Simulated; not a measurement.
The input, for the program:

```yaml
crystal:
  periodic: [false, false, false]
  atoms:
    - {symbol: B, position_ang: [0.000000, 0.000000, -1.652467]}
    - {symbol: B, position_ang: [0.000000, 0.000000, -0.109467]}
    - {symbol: Si, position_ang: [0.000000, 0.000000, 1.761933]}
basis:
  gaussian: {orbitals: 6-31G}
total_charge: 1
magnetization: {spin_polarized: false, initial_magnetization: 1}
correlation: {active_space: {window: {electrons: 2, orbitals: 200}}}
scf: {lower_state_search: full}
```

```sh
$ dft run in.yaml --threads 1 --pin off --events-out ev --progress --plain --max-ram 2393MiB
```

Q: What does the program do with this input?

A: Stopped by an error. The input was made wrong on purpose (impossible active window), so the run isn't a sound calculation of what was asked.
```
392 factors; integrals over basis functions are off by at most 1.4e-4 eV
mean field evaluation 1: about -9186.0912 eV, gradient 1.8e1 eV
mean field evaluation 2: about -9186.2015 eV, gradient 1.8e1 eV
mean field evaluation 4: about -9187.7295 eV, gradient 5.3e0 eV
mean field evaluation 8: about -9188.3480 eV, gradient 3.7e-1 eV
mean field evaluation 16: about -9188.3573 eV, gradient 1.5e-6 eV
mean field evaluation 32: about -9190.1294 eV, gradient 3.3e-4 eV
mean field evaluation 64: about -9188.3573 eV, gradient 3.2e-6 eV
mean field evaluation 96: about -9188.3573 eV, gradient 1.2e-6 eV
mean field evaluation 128: about -9185.3238 eV, gradient 7.9e0 eV
mean field evaluation 160: about -9188.3212 eV, gradient 9.9e-1 eV
mean field evaluation 192: about -9188.3573 eV, gradient 2.1e-6 eV
mean field evaluation 224: about -9188.3573 eV, gradient 1.6e-6 eV
mean field evaluation 256: about -9188.2974 eV, gradient 1.3e-5 eV
mean field evaluation 288: about -9190.1294 eV, gradient 2.1e-6 eV
mean field evaluation 320: about -9188.2974 eV, gradient 2.7e-6 eV
mean field -9190.12942220 eV, -337.7310269723 hartree, gradient 2.8e-6 eV, S^2 0.750000; 18 other end points of the search recorded, 0 dependent functions left out
reference -9190.12942220 eV, -337.7310269723 hartree; 12, 11 occupied and 19, 20 virtual orbitals, 392 factors
Error: 2 electrons in 200 orbitals form no window around the highest filled level of the reference
```

Timing: the run behind this (3 atoms in its input) lasted 1.1 s of wall time on one thread of Arm Neoverse V1. The host was shared, and the program was a development build.
